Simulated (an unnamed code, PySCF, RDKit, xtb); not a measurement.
# Which structure has the formula [CH5FNO2]+?

Only the formula [CH5FNO2]+ is given (charge +1). Aim: find the structure of lowest free energy at 600 K, then its properties.

Plan: many cheap relaxations first (GFN2-xTB), then density-functional screening, relaxation at B3LYP-D3(BJ)/def2-SVP, vibrations and a final energy. The numbers are computed, not measured.

9 further runs of the same task are left out: 9 set aside as unsound or not needed.

## 1. Drawing up candidates

All bonding patterns within simple valence rules are listed by program: one Lewis structure each, at most two rings and one unusual centre or charged pair. O–O, O–halogen and N–halogen bonds and N–N–N chains are not drawn. That gives 13 candidates.

| label | SMILES | spin |
| --- | --- | --- |
| c027 | [OH2+]NOCF | singlet |
| c057 | ON([OH2+])CF | singlet |
| c070 | N[C@](O)([OH2+])F | singlet |
| c290 | O[C@H](F)N[OH2+] | singlet |
| c315 | O[NH2+]OCF | singlet |
| c319 | NO[C@H]([OH2+])F | singlet |
| c329 | N[OH+][C@H](O)F | singlet |
| c630 | [NH3+]C(O)(O)F | singlet |
| c841 | ON[OH+]CF | singlet |
| c852 | O[NH2+][C@H](O)F | singlet |
| c903 | O[NH+](O)CF | singlet |
| c942 | ON[C@H]([OH2+])F | singlet |
| c944 | [NH3+]O[C@H](O)F | singlet |

Candidates are built by distance geometry, with a force field where one applies, in up to four conformers (letters a to d). 1 start with atoms placed at random is added, to find patterns that the rules miss.

## 2. First filter: tight binding

All 33 starts are relaxed the same way. One of them, c944a (enumerated, embedded by distance geometry and MMFF94), in full:

The input, start.xyz:

```xyz
10
c944a
C      0.456919    -0.788653     1.251540
F      1.659966    -1.450614     1.283112
N     -0.405082    -1.870135    -0.651557
O     -0.522519    -1.705674     0.758815
O      0.668370     0.248790     0.300273
H      0.395853    -2.506763    -0.901671
H     -1.323846    -2.236349    -1.028581
H     -0.247171    -0.893463    -1.065084
H      0.210642    -0.392511     2.260064
H      1.569415     0.538975     0.432427
```

The run is started by

```sh
xtb start.xyz --gfn 2 --opt --chrg 1
```

Standard output, cut to the lines that bear on the results:

```text
* xtb version 6.7.1
[...]
          :  # basis functions                  25          :
[...]
          :  # electrons                        32          :
[...]
          :  Hamiltonian                  GFN2-xTB          :
[...]
          :  net charge                          1          :
          :  unpaired electrons                  0          :
[...]
   *** convergence criteria satisfied after 10 iterations ***
[...]
   *** GEOMETRY OPTIMIZATION CONVERGED AFTER 14 ITERATIONS ***
[...]
   *** convergence criteria satisfied after 3 iterations ***
[...]
         ::                     SUMMARY                     ::
         :::::::::::::::::::::::::::::::::::::::::::::::::::::
         :: total energy             -19.956611081083 Eh    ::
         :: gradient norm              0.000823674211 Eh/a0 ::
         :: HOMO-LUMO gap              8.034556570455 eV    ::
         ::.................................................::
         :: SCC energy               -20.062535544805 Eh    ::
         :: -> isotropic ES            0.167227306121 Eh    ::
         :: -> anisotropic ES         -0.003370939749 Eh    ::
         :: -> anisotropic XC         -0.005170021084 Eh    ::
         :: -> dispersion             -0.003376113372 Eh    ::
         :: repulsion energy           0.105924463721 Eh    ::
         :: add. restraining           0.000000000000 Eh    ::
         :: total charge               1.000000000000 e     ::
         :::::::::::::::::::::::::::::::::::::::::::::::::::::
[...]
        16        2.0000           -0.6611705             -17.9914 (HOMO)
        17                         -0.3659060              -9.9568 (LUMO)
[...]
          | TOTAL ENERGY              -19.956611081083 Eh   |
          | GRADIENT NORM               0.000823674211 Eh/α |
          | HOMO-LUMO GAP               8.034556570455 eV   |
           -------------------------------------------------
[...]
```

## 3. What the search left

33 of the 33 relaxations converged; 7 ended on a minimum already found. 26 distinct structures remain, the lowest 22 here:

| label | start | SMILES after | spin | energy (kcal/mol) | note |
| --- | --- | --- | --- | --- | --- |
| c630a | drawn | [NH3+]C(O)(O)F | singlet | 0.0 |  |
| c070a | drawn | O.[H]/[O+]=C(/N)F | singlet | 3.3 | fell apart |
| c319a | drawn | [NH3+]O[C@H](O)F | singlet | 45.8 | bonds changed |
| c852a | drawn | O[NH2+][C@H](O)F | singlet | 53.3 |  |
| c852c | drawn | O[NH2+][C@H](O)F | singlet | 53.7 |  |
| c942b | drawn | O.O/[NH+]=C\F | singlet | 60.6 | fell apart |
| c290b | drawn | O[C@H](F)N[OH2+] | singlet | 62.0 |  |
| c942a | drawn | ON[C@H]([OH2+])F | singlet | 62.4 |  |
| c290a | drawn | O[C@H](F)N[OH2+] | singlet | 63.2 |  |
| c290c | drawn | O[C@H](F)N[OH2+] | singlet | 63.5 |  |
| c329a | drawn | [NH2][OH].[OH][CH][F] ‡ | singlet | 69.9 | loosely bound |
| c329b | drawn | N[OH+][C@H](O)F | singlet | 72.7 |  |
| c903b | drawn | O[NH+](O)CF | singlet | 80.9 |  |
| c903c | drawn | O[NH+](O)CF | singlet | 80.9 |  |
| c903a | drawn | O[NH+](O)CF | singlet | 82.4 |  |
| c315b | drawn | O[NH2+]OCF | singlet | 84.3 |  |
| c057d | drawn | [OH2].[OH][N][CH2][F] ‡ | singlet | 86.2 | fell apart |
| c315a | drawn | O[NH2+]OCF | singlet | 88.2 |  |
| c057b | drawn | [OH2].[OH][N][CH2][F] ‡ | singlet | 88.3 | fell apart |
| c057a | drawn | O.[H]/[O+]=N/CF | singlet | 88.5 | fell apart |
| c027b | drawn | [NH][O][CH2][F].[OH2] ‡ | singlet | 92.4 | fell apart |
| c027c | drawn | [NH][O][CH2][F].[OH2] ‡ | singlet | 92.8 | loosely bound |

‡ marks the bonded skeleton alone, with all bonds drawn single: no Lewis structure was assigned that passes a check against the bond lengths.

## 4. Second filter: single points

A choice of the minima (the low ones first, few conformers of a pattern, up to a cap) and the lowest that fell apart get a single point at r2SCAN-D4/def2-SVP on the tight-binding geometry, and one at HF/STO-3G for comparison. The lowest singlets are also tried as triplets at the same geometry (label ending in t). The first, c630a:

The input, input.yaml:

```yaml
crystal:
  periodic: [false, false, false]
  atoms:
    - symbol: C
      position_ang: [0.272521, -0.947115, 0.571281]
    - symbol: F
      position_ang: [0.473981, 0.408263, 0.637831]
    - symbol: "N"
      position_ang: [0.286557, -1.264448, -0.920942]
    - symbol: O
      position_ang: [1.317621, -1.603407, 1.084128]
    - symbol: O
      position_ang: [-0.958467, -1.260731, 0.986629]
    - symbol: H
      position_ang: [0.156018, -2.281562, -1.041554]
    - symbol: H
      position_ang: [1.193934, -0.984849, -1.326821]
    - symbol: H
      position_ang: [-0.485864, -0.762143, -1.387917]
    - symbol: H
      position_ang: [1.547723, -1.374446, 1.997647]
    - symbol: H
      position_ang: [-1.174274, -0.994129, 1.893040]
basis:
  gaussian: {orbitals: def2-SVP}
total_charge: 1
hamiltonian: {xc: r2scan, dispersion: d4}
scf: {lower_state_search: off}
```

The run is started by

```sh
dft run input.yaml --threads 2 --pin off --max-ram 4350MiB --events-out events.jsonl --progress --plain --runs-dir runs
```

Standard output, cut to the lines that bear on the results:

```text
Warning: RAYON_NUM_THREADS=2 ignored (pool sized by the plan → 2); use --threads N
Functional definition: r2SCAN
  name "r2SCAN"
[...]
1054 factors; their error is unknown
[...]
mean field -9401.05731538 eV, -345.4824840747 hartree, gradient 3.3e-6 eV, S^2 0.000000; 0 other end points of the search recorded, 0 dependent functions left out
reference -9401.05732241 eV, -345.4824843332 hartree; 21, 21 occupied and 74, 74 virtual orbitals, 1054 factors
Total energy: -9401.08889135 eV, -345.4836444703 hartree
Checks for a lower state left out: stability, starts, cluster_reference, orbital_swaps, neighbouring_geometries, increment
```

It took 1.7 s on 2 threads of Arm Neoverse V1, shared host.

Relative energies in kcal/mol, each column from its lowest structure that stays in one piece:

| label | SMILES | spin | GFN2-xTB | HF/STO-3G | r2SCAN-D4/def2-SVP |
| --- | --- | --- | --- | --- | --- |
| c630a | [NH3+]C(O)(O)F | singlet | 0.0 | 0.0 | 0.0 |
| c070a | O.[H]/[O+]=C(/N)F | singlet | 3.3 | 21.0 | 3.9 |
| c319a | [NH3+]O[C@H](O)F | singlet | 45.8 | 27.0 | 51.7 |
| c852a | O[NH2+][C@H](O)F | singlet | 53.3 | 36.9 | 57.8 |
| c852c | O[NH2+][C@H](O)F | singlet | 53.7 | 39.6 | 60.6 |
| c630at | [NH3+]C(O)(O)F | triplet | – | – | 199.8 |
| c319at | [NH3+]O[C@H](O)F | triplet | – | – | 209.3 |
| c852at | O[NH2+][C@H](O)F | triplet | – | – | 226.6 |

## 5. Relaxing the best candidates

3 candidates are relaxed at B3LYP-D3(BJ)/def2-SVP (chosen among the lowest in one piece). The first, c630a:

The input, input.yaml:

```yaml
crystal:
  periodic: [false, false, false]
  atoms:
    - {symbol: C, position_ang: [0.272521, -0.947115, 0.571281]}
    - {symbol: F, position_ang: [0.473981, 0.408263, 0.637831]}
    - {symbol: N, position_ang: [0.286557, -1.264448, -0.920942]}
    - {symbol: O, position_ang: [1.317621, -1.603407, 1.084128]}
    - {symbol: O, position_ang: [-0.958467, -1.260731, 0.986629]}
    - {symbol: H, position_ang: [0.156018, -2.281562, -1.041554]}
    - {symbol: H, position_ang: [1.193934, -0.984849, -1.326821]}
    - {symbol: H, position_ang: [-0.485864, -0.762143, -1.387917]}
    - {symbol: H, position_ang: [1.547723, -1.374446, 1.997647]}
    - {symbol: H, position_ang: [-1.174274, -0.994129, 1.893040]}
basis:
  gaussian: {orbitals: def2-SVP}
scf: {lower_state_search: "off"}
relax: {f_tol: 0.003}
total_charge: 1
hamiltonian: {xc: {name: B3LYP}, dispersion: d3bj}
```

The run is started by

```sh
dft run input.yaml --threads 2 --pin off --max-ram 4350MiB --events-out events.jsonl --progress --plain --runs-dir runs
```

Standard output, cut to the lines that bear on the results:

```text
Warning: RAYON_NUM_THREADS=2 ignored (pool sized by the plan → 2); use --threads N
[...]
Functional definition: B3LYP
  name "B3LYP"
[...]
1024 factors; integrals over basis functions are off by at most 5.2e-4 eV
[...]
mean field -9405.54165151 eV, -345.6472803879 hartree, gradient 3.3e-6 eV, S^2 0.000000; 0 other end points of the search recorded, 0 dependent functions left out
[...]
Atom 6 at     1.228943    -1.014665    -1.259546 Å, force     0.000304     0.000097    -0.000050 eV/Å
Atom 7 at    -0.420943    -0.747812    -1.399965 Å, force     0.000041    -0.000173    -0.000288 eV/Å
Atom 8 at     1.846170    -1.192377     1.618544 Å, force     0.000285     0.000067    -0.000043 eV/Å
Atom 9 at    -1.225354    -1.257886     1.859211 Å, force     0.000018    -0.000087    -0.000309 eV/Å
Dipole moment:     0.261153    -0.341616    -0.710407 e Å
Checks for a lower state left out: stability, starts, cluster_reference, orbital_swaps, neighbouring_geometries, increment
```

It took 48 s on 2 threads of Arm Neoverse V1, shared host.

Energy change by step (eV): 0.0000, -0.0227, -0.0293, -0.0309, -0.0311, -0.0312, -0.0314, -0.0315, -0.0318, -0.0326, -0.0337, -0.0351, -0.0369, 0.0701, -0.0508, -0.0379, -0.0592, -0.0665, -0.0760, -0.0824, -0.0849, -0.0843, -0.0858, -0.0858, -0.0859, -0.0859.

After the run. Bond lengths: C1–F2 1.352 Å, C1–N3 1.558 Å, C1–O4 1.341 Å, C1–O5 1.334 Å, N3–H6 1.031 Å, N3–H7 1.030 Å, N3–H8 1.032 Å, O4–H9 0.973 Å, O5–H10 0.974 Å. Some angles: F2–C1–N3 103.0°, F2–C1–O4 111.6°, F2–C1–O5 114.0°, N3–C1–O4 109.6°, N3–C1–O5 102.7°, O4–C1–O5 114.6°, C1–N3–H6 109.4°, C1–N3–H7 111.4°, C1–N3–H8 109.7°, C1–O4–H9 112.1°.

## 6. After refinement

| label | spin | r2SCAN-D4/def2-SVP (kcal/mol) | B3LYP-D3(BJ)/def2-SVP, relaxed (kcal/mol) | time |
| --- | --- | --- | --- | --- |
| c630a | singlet | 0.0 | 0.0 | 48 s |
| c319a | singlet | 51.7 | 50.8 | 20 s |
| c852a | singlet | 57.8 | 56.3 | 18 s |

c630a: Bond lengths: C1–F2 1.352 Å, C1–N3 1.558 Å, C1–O4 1.341 Å, C1–O5 1.334 Å, N3–H6 1.031 Å, N3–H7 1.030 Å, N3–H8 1.032 Å, O4–H9 0.973 Å, O5–H10 0.974 Å. Some angles: F2–C1–N3 103.0°, F2–C1–O4 111.6°, F2–C1–O5 114.0°, N3–C1–O4 109.6°, N3–C1–O5 102.7°, O4–C1–O5 114.6°, C1–N3–H6 109.4°, C1–N3–H7 111.4°, C1–N3–H8 109.7°, C1–O4–H9 112.1°.

c319a: Bond lengths: C1–F2 1.353 Å, C1–O4 1.425 Å, N3–O4 1.403 Å, C1–O5 1.358 Å, N3–H6 1.037 Å, N3–H7 1.032 Å, C1–H8 1.102 Å, O5–H9 0.972 Å, N3–H10 1.042 Å. Some angles: F2–C1–O4 108.0°, F2–C1–O5 110.8°, O4–C1–O5 106.2°, C1–O4–N3 110.1°, F2–C1–H8 110.3°, O4–C1–H8 104.0°, O5–C1–H8 116.8°, O4–N3–H6 110.8°, O4–N3–H7 106.2°, O4–N3–H10 109.1°.

c852a: Bond lengths: C1–F2 1.336 Å, C1–N3 1.534 Å, N3–O4 1.388 Å, C1–O5 1.348 Å, O4–H6 0.982 Å, N3–H7 1.034 Å, N3–H8 1.038 Å, C1–H9 1.107 Å, O5–H10 0.973 Å. Some angles: F2–C1–N3 106.2°, F2–C1–O5 114.1°, N3–C1–O5 102.5°, C1–N3–O4 113.2°, F2–C1–H9 109.7°, N3–C1–H9 107.0°, O5–C1–H9 116.2°, C1–N3–H7 109.5°, C1–N3–H8 109.8°, O4–N3–H7 105.5°.

## 7. Vibrations and thermal terms

The lowest few in one piece go on as finalists. Harmonic vibrations at B3LYP-D3(BJ)/def2-SVP test each finalist and give the zero-point energy and the thermal terms. The first, c630a:

The input, input.yaml:

```yaml
crystal:
  periodic: [false, false, false]
  atoms:
    - {symbol: C, position_ang: [0.206983, -0.910167, 0.638763]}
    - {symbol: F, position_ang: [0.572723, 0.391200, 0.674433]}
    - {symbol: "N", position_ang: [0.305124, -1.261170, -0.875984]}
    - {symbol: O, position_ang: [1.053675, -1.681191, 1.335938]}
    - {symbol: O, position_ang: [-1.083461, -1.118651, 0.906218]}
    - {symbol: H, position_ang: [0.145890, -2.271849, -1.004289]}
    - {symbol: H, position_ang: [1.228943, -1.014665, -1.259546]}
    - {symbol: H, position_ang: [-0.420943, -0.747812, -1.399965]}
    - {symbol: H, position_ang: [1.846170, -1.192377, 1.618544]}
    - {symbol: H, position_ang: [-1.225354, -1.257886, 1.859211]}
basis:
  gaussian: {orbitals: def2-SVP}
total_charge: 1
phonons: {}
scf: {lower_state_search: off}
hamiltonian: {xc: {name: B3LYP}, dispersion: d3bj}
```

The run is started by

```sh
dft run input.yaml --threads 2 --pin off --max-ram 4350MiB --events-out events.jsonl --progress --plain --runs-dir runs
```

Standard output, cut to the lines that bear on the results:

```text
Warning: RAYON_NUM_THREADS=2 ignored (pool sized by the plan → 2); use --threads N
Functional definition: B3LYP
  name "B3LYP"
[...]
1025 factors; integrals over basis functions are off by at most 5.0e-4 eV
[...]
mean field -9405.62686307 eV, -345.6504118549 hartree, gradient 4.7e-6 eV, S^2 0.000000; 0 other end points of the search recorded, 0 dependent functions left out
[...]
Atom 9 at    -1.225354    -1.257886     1.859211 Å, force    -0.000115    -0.000040    -0.000305 eV/Å
Dipole moment:     0.261152    -0.341617    -0.710408 e Å
Vibrations: 181.04 285.60 294.71 384.29 418.56 544.47 550.74 574.45 787.59 946.81 1000.37 1021.89 1131.97 1274.91 1366.00 1454.98 1458.73 1585.62 1595.90 3376.34 3472.63 3487.57 3757.38 3761.53 cm⁻¹, zero-point energy 2.151998 eV
Checks for a lower state left out: stability, starts, cluster_reference, orbital_swaps, neighbouring_geometries, increment
```

Wall time 84 s (2 threads of Arm Neoverse V1, shared host).

## 8. Thermal terms of the finalists

At 600 K and 1 atm, ideal gas, rigid rotor and harmonic oscillator:

| label | SMILES | spin | point group | lowest mode (cm⁻¹) | zero-point (kcal/mol) | G − E (kcal/mol) |
| --- | --- | --- | --- | --- | --- | --- |
| c630a | [NH3+]C(O)(O)F | singlet | C1 | 181 | 49.6 | 5.6 |
| c319a | [NH3+]O[C@H](O)F | singlet | C1 | 105 | 50.1 | 5.6 |
| c852a | O[NH2+][C@H](O)F | singlet | C1 | 119 | 50.2 | 6.1 |

Chiral structures get −RT ln 2 for their mirror image.

## 9. Last filter: a higher level

Single points at CCSD(T)/def2-SVP + MP2/def2-TZVPP - MP2/def2-SVP on the refined geometries decide the order.

c630a, CCSD(T)/def2-SVP:

input.yaml, as its differences from that of step 7:

```diff
@@ -5,3 +5,3 @@
     - {symbol: F, position_ang: [0.572723, 0.391200, 0.674433]}
-    - {symbol: "N", position_ang: [0.305124, -1.261170, -0.875984]}
+    - {symbol: N, position_ang: [0.305124, -1.261170, -0.875984]}
     - {symbol: O, position_ang: [1.053675, -1.681191, 1.335938]}
@@ -14,6 +14,7 @@
 basis:
-  gaussian: {orbitals: def2-SVP}
+  gaussian:
+    orbitals: def2-SVP
 total_charge: 1
-phonons: {}
-scf: {lower_state_search: off}
-hamiltonian: {xc: {name: B3LYP}, dispersion: d3bj}
+correlation:
+  method: ccsd_t
+  frozen_orbitals: {H: 0, "N": 1, F: 1, O: 1, C: 1}
```

The run is started by

```sh
dft run input.yaml --threads 2 --pin off --max-ram 4350MiB --events-out events.jsonl --progress --plain --runs-dir runs
```

Standard output, cut to the lines that bear on the results:

```text
Warning: RAYON_NUM_THREADS=2 ignored (pool sized by the plan → 2); use --threads N
Functional definition: HF
  name "HF"
[...]
937 factors; integrals over basis functions are off by at most 1.3e-3 eV
[...]
mean field -9358.08725490 eV, -343.9033634781 hartree, gradient 8.3e-6 eV, S^2 0.000000; 0 other end points of the search recorded, 0 dependent functions left out
5 core orbitals not correlated: weight in the atoms' cores, before any rotation towards them, 1.000 or more for the frozen orbitals, at most 0.000 for the correlated occupied ones
reference -9358.08725490 eV, -343.9033634781 hartree; 16, 16 occupied and 74, 74 virtual orbitals, 937 factors
second order -23.44952609 eV of doubles, -0.00000000 eV of singles
cycle   1  -23.62249176 eV  change   -1.7e-1 eV  update   9.4e-2
[...]
cycle   9  -24.22492611 eV  change   -6.4e-6 eV  update   1.2e-5
perturbative correction -0.56805354 eV, -0.0208755825 hartree
Total energy: -9382.88023454 eV, -344.8144886747 hartree
```

Run time: 8.4 s. Hardware: 2 threads of Arm Neoverse V1, shared host.

## 10. c630a at MP2/def2-TZVPP

input.yaml, as its differences from that of step 9:

```diff
@@ -1 +1,4 @@
+basis:
+  gaussian:
+    orbitals: def2-TZVPP
 crystal:
@@ -5,3 +8,3 @@
     - {symbol: F, position_ang: [0.572723, 0.391200, 0.674433]}
-    - {symbol: N, position_ang: [0.305124, -1.261170, -0.875984]}
+    - {symbol: "N", position_ang: [0.305124, -1.261170, -0.875984]}
     - {symbol: O, position_ang: [1.053675, -1.681191, 1.335938]}
@@ -13,8 +16,5 @@
     - {symbol: H, position_ang: [-1.225354, -1.257886, 1.859211]}
-basis:
-  gaussian:
-    orbitals: def2-SVP
+correlation:
+  method: mp2
+  frozen_orbitals: {H: 0, "N": 1, F: 1, O: 1, C: 1}
 total_charge: 1
-correlation:
-  method: ccsd_t
-  frozen_orbitals: {H: 0, "N": 1, F: 1, O: 1, C: 1}
```

The run is started by

```sh
dft run input.yaml --threads 2 --pin off --max-ram 4350MiB --events-out events.jsonl --progress --plain --runs-dir runs
```

Standard output, cut to the lines that bear on the results:

```text
Warning: RAYON_NUM_THREADS=2 ignored (pool sized by the plan → 2); use --threads N
Functional definition: HF
  name "HF"
[...]
1405 factors; integrals over basis functions are off by at most 1.2e-3 eV
[...]
mean field -9369.50930001 eV, -344.3231158939 hartree, gradient 7.9e-6 eV, S^2 0.000000; 0 other end points of the search recorded, 0 dependent functions left out
5 core orbitals not correlated: weight in the atoms' cores, before any rotation towards them, 1.000 or more for the frozen orbitals, at most 0.000 for the correlated occupied ones
reference -9369.50930001 eV, -344.3231158939 hartree; 16, 16 occupied and 204, 204 virtual orbitals, 1405 factors
second order -29.88370666 eV of doubles, -0.00000000 eV of singles
Total energy: -9399.39300667 eV, -345.4213218578 hartree
```

Wall time 5.4 s (2 threads of Arm Neoverse V1, shared host).

## 11. c319a at CCSD(T)/def2-SVP

The input, input.yaml:

```yaml
crystal:
  periodic: [false, false, false]
  atoms:
    - {symbol: C, position_ang: [0.451006, -0.141298, 0.559583]}
    - {symbol: F, position_ang: [1.427942, -0.541984, 1.406004]}
    - {symbol: N, position_ang: [-0.354693, -2.292359, 0.239551]}
    - {symbol: O, position_ang: [-0.663744, -1.013610, 0.728116]}
    - {symbol: O, position_ang: [0.846412, -0.275958, -0.732736]}
    - {symbol: H, position_ang: [0.268951, -2.796167, 0.896754]}
    - {symbol: H, position_ang: [-1.252904, -2.792617, 0.152909]}
    - {symbol: H, position_ang: [0.065488, 0.846285, 0.861856]}
    - {symbol: H, position_ang: [1.586959, 0.311163, -0.958789]}
    - {symbol: H, position_ang: [0.107616, -2.199977, -0.689173]}
basis:
  gaussian:
    orbitals: def2-SVP
total_charge: 1
magnetization:
  spin_polarized: false
  initial_magnetization: 0
correlation:
  method: ccsd_t
  frozen_orbitals: {H: 0, "N": 1, F: 1, O: 1, C: 1}
```

The run is started by

```sh
dft run input.yaml --threads 2 --pin off --max-ram 4350MiB --events-out events.jsonl --progress --plain --runs-dir runs
```

Standard output, cut to the lines that bear on the results:

```text
Warning: RAYON_NUM_THREADS=2 ignored (pool sized by the plan → 2); use --threads N
Functional definition: HF
  name "HF"
[...]
936 factors; integrals over basis functions are off by at most 1.2e-3 eV
[...]
mean field -9355.73054990 eV, -343.8167561667 hartree, gradient 1.4e-6 eV, S^2 0.000000; 0 other end points of the search recorded, 0 dependent functions left out
5 core orbitals not correlated: weight in the atoms' cores, before any rotation towards them, 1.000 or more for the frozen orbitals, at most 0.000 for the correlated occupied ones
reference -9355.73054990 eV, -343.8167561667 hartree; 16, 16 occupied and 74, 74 virtual orbitals, 936 factors
second order -23.39002113 eV of doubles, -0.00000000 eV of singles
cycle   1  -23.63018122 eV  change   -2.4e-1 eV  update   9.6e-2
[...]
cycle   9  -24.27840830 eV  change   -1.1e-5 eV  update   1.9e-5
perturbative correction -0.57925496 eV, -0.0212872272 hartree
Total energy: -9380.58821316 eV, -344.7302584426 hartree
```

It took 8.4 s on 2 threads of Arm Neoverse V1, shared host.

[end of part 1 of 2]
